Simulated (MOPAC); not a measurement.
**C4H8S (tetrahydrothiophene): MNDO**

What is the vertical ionisation energy of C4H8S (tetrahydrothiophene) at MNDO? 

Program for the calculation: MOPAC 23.2.5.

5 further runs of the same task are left out: 5 set aside as unsound or not needed.

## (1) Starting point

C4H8S has 13 atoms, charge 0, and is taken as a singlet. SMILES: `C1CCSC1`. The shape was relaxed beforehand at MNDO. This is one conformer, not always the lowest.

Bond lengths: C1–C2 1.544 Å, C2–C3 1.539 Å, C3–S4 1.733 Å, C1–C5 1.539 Å, S4–C5 1.733 Å, C1–H6 1.111 Å, C1–H7 1.112 Å, C2–H8 1.112 Å, C2–H9 1.111 Å, C3–H10 1.110 Å, C3–H11 1.110 Å, C5–H12 1.110 Å, C5–H13 1.110 Å. Some angles: C1–C2–C3 110.7°, C2–C1–C5 110.7°, C2–C3–S4 109.3°, C3–S4–C5 99.3°, C1–C5–S4 109.3°, C1–C2–H8 109.9°, C1–C2–H9 110.1°, C3–C2–H8 109.9°, C3–C2–H9 110.2°, C2–C1–H6 110.1°.

## (2) The harmonic vibrations at MNDO

The input, job.mop:

```
MNDO THERMO FORCE SINGLET AUX(PRECISION=6) T=10M THREADS=1
MNDO frequencies
C1CCSC1
C     -0.585130 +1     0.725338 +1     0.521997 +1
C      0.299807 +1    -0.479093 +1     0.910610 +1
C      0.977358 +1    -1.080424 +1    -0.333124 +1
S      0.346775 +1    -0.314475 +1    -1.754549 +1
C     -0.713472 +1     0.835472 +1    -1.007369 +1
H     -1.590595 +1     0.625455 +1     0.984738 +1
H     -0.150804 +1     1.662643 +1     0.933540 +1
H     -0.316427 +1    -1.253702 +1     1.417334 +1
H      1.066935 +1    -0.166072 +1     1.651286 +1
H      2.077678 +1    -0.938838 +1    -0.298381 +1
H      0.801124 +1    -2.174005 +1    -0.397495 +1
H     -0.454713 +1     1.855229 +1    -1.359859 +1
H     -1.755288 +1     0.641527 +1    -1.337482 +1
```

The run is started by

```sh
$ mopac job.mop
```

job.out, shortened:

```text
MOPAC v23.2.5
MNDO CALCULATION RESULTS
[...]
           Empirical Formula: C4 H8 S  =    13 atoms
      MOLECULAR POINT GROUP   :   C2
[...]
 DIPOLE           X         Y         Z       TOTAL
 POINT-CHG.     0.000    -0.016     0.001     0.016
 HYBRID         0.000    -1.772     0.141     1.778
 SUM            0.000    -1.788     0.142     1.794
          GRADIENT NORM =   0.02300
[...]
          ZERO POINT ENERGY      74.982 KCAL/MOL
[...]
 FREQUENCY            46.75         C  1 -- C  2         +15.9% (999.0%)      0.0%
[...]
 FREQUENCY           100.45         C  2 -- C  3         +12.7% (495.9%)      0.0%
[...]
 FREQUENCY          3302.00         C  1 -- H  6         +25.7% ( 50.3%)     97.1%
[...]
 FREQUENCY          3303.55         C  2 -- H  9         +24.0% ( 48.6%)     97.5%
[...]
 FREQUENCY          3305.16         C  5 -- H 12         +25.8% ( 50.2%)     97.3%
[...]
 FREQUENCY          3305.83         C  3 -- H 11         +23.4% ( 47.9%)     97.3%
[...]
   TEMP. (K)   PARTITION FUNCTION   H.O.F.    ENTHALPY  HEAT CAPACITY ENTROPY
                                   KCAL/MOL   CAL/MOLE    CAL/K/MOL  CAL/K/MOL
 298.00  VIB.     0.1657D+02                  1537.4952    11.4917    10.7392
         ROT.     0.4981D+05                   888.2803     2.9808    24.4744
         INT.     0.8256D+06                  2425.7755    14.4725    35.2136
         TRA.     0.8004D+27                  1480.4672     4.9680    39.3404
         TOT.                      -24.210    3906.2427    19.4405    74.5539
 200.00  VIB.     0.7144D+01                   694.7352     6.1169     7.3810
         ROT.     0.2739D+05                   596.1613     2.9808    23.2857
[...]
           FORCE CONSTANT IN CARTESIAN COORDINATES (Millidynes/A)
    ATOM   CHEMICAL       X               Y               Z
   NUMBER   SYMBOL  FORCE CONSTANT  FORCE CONSTANT  FORCE CONSTANT
      1       C        8.738348        9.147932        9.135112
      2       C        8.738367        9.132022        9.151003
      3       C        8.646547        7.947254        8.623029
      4       S        6.129118        5.624901        0.722961
      5       C        8.646582        7.930950        8.639297
      6       H        1.439516        2.777773        3.354005
      7       H        1.432829        1.463729        4.665107
      8       H        1.432862        2.054074        4.074728
      9       H        1.439562        2.082748        4.048984
     10       H        1.927236        1.039000        4.551129
[...]
 * JOB ENDED NORMALLY *
[...]
```

Run time: 0.14 s. Hardware: 1 thread of Arm Neoverse V2, shared host.

## (3) The doublet cation: the energy at MNDO

The input, run.mop:

```
MNDO DOUBLET CHARGE=1 DISP 1SCF AUX(PRECISION=9) THREADS=1


C     -0.585130 +1     0.725338 +1     0.521997 +1
C      0.299807 +1    -0.479093 +1     0.910610 +1
C      0.977358 +1    -1.080424 +1    -0.333124 +1
S      0.346775 +1    -0.314475 +1    -1.754549 +1
C     -0.713472 +1     0.835472 +1    -1.007369 +1
H     -1.590595 +1     0.625455 +1     0.984738 +1
H     -0.150804 +1     1.662643 +1     0.933540 +1
H     -0.316427 +1    -1.253702 +1     1.417334 +1
H      1.066935 +1    -0.166072 +1     1.651286 +1
H      2.077678 +1    -0.938838 +1    -0.298381 +1
H      0.801124 +1    -2.174005 +1    -0.397495 +1
H     -0.454713 +1     1.855229 +1    -1.359859 +1
H     -1.755288 +1     0.641527 +1    -1.337482 +1
```

The run is started by

```sh
$ mopac run.mop
```

run.out, shortened:

```text
MOPAC v23.2.5
MNDO CALCULATION RESULTS
[...]
           Empirical Formula: C4 H8 S  =    13 atoms
      MOLECULAR POINT GROUP   :   C2
[...]
     SCF FIELD WAS ACHIEVED
[...]
                              SUM =        183.43003 KCAL/MOL = FINAL HEAT OF FORMATION
          TOTAL ENERGY            =       -845.90694 EV
          ELECTRONIC ENERGY       =      -3201.75187 EV
          CORE-CORE REPULSION     =       2355.84493 EV
          COSMO AREA              =        123.22 SQUARE ANGSTROMS
          COSMO VOLUME            =        113.75 CUBIC ANGSTROMS
          IONIZATION POTENTIAL    =         17.050237 EV
          ALPHA SOMO LUMO (EV)    =        -17.097 -5.141
          BETA  SOMO LUMO (EV)    =        -17.050 -8.544
          NO. OF ALPHA ELECTRONS  =         15
          NO. OF BETA  ELECTRONS  =         14
          MOLECULAR WEIGHT        =         88.1672         POINT GROUP:  C2
[...]
              NET ATOMIC CHARGES AND DIPOLE CONTRIBUTIONS
  ATOM NO.   TYPE          CHARGE      No. of ELECS.   s-Pop       p-Pop
    1          C          -0.041838        4.0418     1.22650     2.81534
    2          C          -0.041831        4.0418     1.22650     2.81533
    3          C          -0.206364        4.2064     1.26689     2.93948
    4          S           0.753055        5.2469     1.85370     3.39324
    5          C          -0.206363        4.2064     1.26689     2.93947
    6          H           0.073128        0.9269     0.92687
    7          H           0.065461        0.9345     0.93454
    8          H           0.065461        0.9345     0.93454
    9          H           0.073129        0.9269     0.92687
   10          H           0.116483        0.8835     0.88352
   11          H           0.116596        0.8834     0.88340
   12          H           0.116589        0.8834     0.88341
[...]
 DIPOLE           X         Y         Z       TOTAL
 POINT-CHG.     0.520    -0.465    -2.623     2.714
 HYBRID        -0.237     0.212     1.197     1.239
 SUM            0.282    -0.253    -1.426     1.476
[...]
                    (S**2)  =    0.755849
[...]
 * JOB ENDED NORMALLY *
[...]
```

It took 0.04 s on 1 thread of Arm Neoverse V2, shared host.

## (4) Results

Level: MNDO.

| quantity | value |
| --- | --- |
| run 2, MNDO: heat of formation | -24.2 kcal/mol |
| run 2, MNDO: lowest harmonic wavenumber | 47 cm⁻¹ |
| run 2, MNDO: highest harmonic wavenumber | 3306 cm⁻¹ |
| run 2, MNDO: zero-point energy | 313.7 kJ/mol |
| doublet cation: total energy | -31.08651 Eh |
| doublet cation: HOMO energy (over α and β) | -17.05 eV |
| doublet cation: LUMO energy (over α and β) | -8.54 eV |
| doublet cation: heat of formation | 183.4 kcal/mol |
| doublet cation: ⟨S²⟩ | 0.756 |
| vertical ionisation energy (to the doublet cation) | 9.004 eV |

The vertical ionisation energy comes to 9.00 eV (869 kJ/mol). All 33 modes (run 2, MNDO) are real, so the shape is a minimum at this level.
